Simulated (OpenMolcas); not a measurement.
# quartet BH3O−, step by step

We compute a single-point energy (UHF/STO-3G), then the energy (CASSCF(3,3)/STO-3G), then a single-point energy (CASPT2(3,3)/STO-3G), then the energy (SC-NEVPT2(3,3)/STO-3G), then the energy (MRCI(3,3)/STO-3G) of quartet BH3O−. 

The calculation is run with OpenMolcas 26.06.

### 1 Starting point

BH3O−: 5 atoms, total charge -1, spin state quartet. As SMILES of the parent species, `[BH2-]O`. Geometry: relaxed at GFN2-xTB. That shape belongs to the parent species and isn't relaxed for this state.

Bond lengths: B1–O2 1.527 Å, B1–H3 1.267 Å, B1–H4 1.267 Å, O2–H5 0.963 Å. Angles: B1–O2–H5 108.2°, O2–B1–H3 111.7°, O2–B1–H4 111.8°, H3–B1–H4 109.5°.

### 2 The energy at UHF/STO-3G (run 1)

Contents of step1.input:

```
&GATEWAY
 BasLib = $CurrDir
 Coord
 5
 bohr
 B     -1.05550653    -0.44257386     0.34075541
 O      0.48210693     1.99303745     0.52953905
 H      0.06364598    -2.28152304     1.38902429
 H     -1.55592490    -1.00180051    -1.93254732
 H      2.06567852     1.73285996    -0.32679034
 Basis = STO-3G
 Group = NoSym

&SEWARD

&SCF
 UHF
 Charge = -1
 Spin = 4
 Scramble = 0.25
 PrOrbitals = 1 1
```

The basis set STO-3G is read from a file made from the Basis Set Exchange's data (not shown).

Launch:

```bash
$ export MOLCAS_MEM=1860
$ pymolcas step1.input > step1.log
```

Output (excerpt; [...] marks lines left out):

```text
--- Start Module: gateway ---
[...]
--- Stop Module: gateway /rc=_RC_ALL_IS_WELL_ ---
--- Start Module: seward ---
[...]
      Basis functions           13
--- Stop Module: seward /rc=_RC_ALL_IS_WELL_ ---
--- Start Module: scf ---
[...]
       Convergence after  19 Iterations
[...]
::    Total SCF energy                                -99.3781281596
[...]
      Total spin, S                                     1.5008620531
[...]
      Total electronic charge=   17.000000
      Total            charge=   -1.000000
[...]
      Dipole Moment (debye):
      Origin of the operator (angstrom)=   -0.0587    0.4484    0.1999
                   X= -3.4664E-02               Y=  2.6035E+00               Z=  1.0098E+00           Total=  2.7927E+00
      Center of Charge (angstrom)
[...]
--- Stop Module: scf /rc=_RC_ALL_IS_WELL_ ---
[...]
```

Run time: 1.8 s. Hardware: 1 thread of Arm Neoverse V1, shared host; peak memory 0.37 GiB.

### 3 A single-point energy at CASSCF(3,3)/STO-3G (run 2)

Contents of step2.input:

```
&gateway
 baslib = $CurrDir
 coord
 5
 bohr
 B     -1.05550653    -0.44257386     0.34075541
 O      0.48210693     1.99303745     0.52953905
 H      0.06364598    -2.28152304     1.38902429
 H     -1.55592490    -1.00180051    -1.93254732
 H      2.06567852     1.73285996    -0.32679034
 basis = STO-3G
 group = NoSym

&seward

&rasscf
 fileorb = $CurrDir/step1.UnaOrb
 spin = 4
 nactel = 3 0 0
 inactive = 7
 ras2 = 3
 orblisting = Nothing
```

The basis set STO-3G is read from a file made from the Basis Set Exchange's data (not shown).

Launch:

```bash
$ export MOLCAS_MEM=1860
$ pymolcas step2.input > step2.log
```

Output (excerpt; [...] marks lines left out):

```text
--- Start Module: gateway ---
[...]
      Basis functions           13
[...]
      Number of active orbitals                  3
[...]
      Spin quantum number                      1.5
[...]
      Active orbitals                            3
[...]
      Number of CSFs                             1
[...]
      Number of root(s) required                 1
[...]
      Convergence after 10 iterations
[...]
      printout of CI-coefficients larger than  0.05 for root  1
      energy=     -99.377047
      conf/sym  111     Coeff  Weight
             1  uuu   1.00000 1.00000
      Natural orbitals and occupation numbers for root  1
      sym 1:   1.000000   1.000000   1.000000
      ************************************************************************************************************************
      *                                                    Final results                                                     *
[...]
::    RASSCF root number  1 Total energy:    -99.37704727
[...]
      Dipole Moment (debye):
      Origin of the operator (angstrom)=   -0.0587    0.4484    0.1999
                   X= -5.7205E-02               Y=  2.5740E+00               Z=  1.0092E+00           Total=  2.7654E+00
      Center of Charge (angstrom)
[...]
```

It took 1.8 s on 1 thread of Arm Neoverse V1, shared host; peak memory 0.37 GiB.

### 4 A single-point energy at CASPT2(3,3)/STO-3G (run 3)

Contents of step3.input:

```
* BH3O CASPT2
>>> EXPORT MOLCAS_PRINT=2
&GATEWAY
BasLib = $CurrDir
Coord
5
bohr
B     -1.05550653    -0.44257386     0.34075541
O      0.48210693     1.99303745     0.52953905
H      0.06364598    -2.28152304     1.38902429
H     -1.55592490    -1.00180051    -1.93254732
H      2.06567852     1.73285996    -0.32679034
Basis = STO-3G
Group = NoSym
&SEWARD
&RASSCF
FileOrb = $CurrDir/step2.RasOrb
Spin = 4
Nactel = 3 0 0
Inactive = 7
Ras2 = 3
OrbListing = Nothing
&CASPT2
Imaginary = 0.1
Frozen = 2
```

The basis set STO-3G is read from a file made from the Basis Set Exchange's data (not shown).

Launch:

```bash
$ export MOLCAS_MEM=1860
$ pymolcas step3.input > step3.log
```

Output (excerpt; [...] marks lines left out):

```text
[...]
      Basis functions           13
[...]
      Number of active orbitals                  3
[...]
      Spin quantum number                      1.5
[...]
      Active orbitals                            3
[...]
      Number of CSFs                             1
[...]
      Number of root(s) required                 1
[...]
      Convergence after  4 iterations
[...]
      printout of CI-coefficients larger than  0.05 for root  1
      energy=     -99.377047
      conf/sym  111     Coeff  Weight
             1  uuu   1.00000 1.00000
      Natural orbitals and occupation numbers for root  1
      sym 1:   1.000000   1.000000   1.000000
      ************************************************************************************************************************
      *                                                    Final results                                                     *
[...]
::    RASSCF root number  1 Total energy:    -99.37704727
[...]
      Total electronic charge=   17.000000
      Total            charge=   -1.000000
[...]
      E2 (Variational):          -0.0479721182
      Total energy:             -99.4250193848
[...]
      Reference weight:           0.97887
[...]
::    CASPT2 Root  1     Total energy:    -99.42501938
[...]
```

It took 1.7 s on 1 thread of Arm Neoverse V1, shared host; peak memory 0.37 GiB.

(Continued in part 2 of 2.)
